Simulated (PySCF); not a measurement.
Gas-phase reaction: 4 (CH3)3SiH → 4 (CH3)2SiH2 + C4H8 (1-butene)

Method: PySCF energies (xtb for GFN2) plus ideal-gas RRHO corrections (1 bar). S°(298 K) at PBE0/def2-TZVP differs from the NASA 1993 table for C4H8 (1-butene) (-15 J/mol/K); whether the harmonic model or the table's entry is off was not settled. † marks an energy on the PBE0/def2-TZVP geometry and frequencies; other levels use their own. MP2 and CCSD(T) freeze the core. 6-31G* has spherical d functions here. All species are closed-shell singlets. MP2 isn't extrapolated to the basis-set limit; its ΔH°(298 K) is 226.0 kJ in def2-SVP and 262.1 kJ in def2-TZVPP. CCSD(T) isn't extrapolated to the basis-set limit. The harmonic model lacks anharmonicity and excited electronic states, which grow with temperature; levels with a mode under 35 cm⁻¹ are left out. Internal rotation in (CH3)3SiH, (CH3)2SiH2, C4H8 (1-butene) is treated as a harmonic vibration of one conformer, which makes the entropy rough.

| level | ΔE electronic, kJ | ΔH°(298 K), kJ | ΔS°(298 K), J/K | ΔG°(1400 K), kJ |
|---|---|---|---|---|
| CCSD(T)/def2-SVP† | 222 | 204 | 156 | 6 |
| GFN2-xTB | 48 | 20 | 141 | -164 |
| HF/6-31G* | 218 | 201 | 159 | 0 |
| HF/def2-TZVP† | 217 | 199 | 156 | 2 |
| MP2/def2-SVP† | 244 | 226 | 156 | 29 |
| r2SCAN/def2-TZVP† | 278 | 260 | 156 | 62 |
ΔH° is lowest at GFN2-xTB and highest at r2SCAN/def2-TZVP†. No reference value is set beside these.
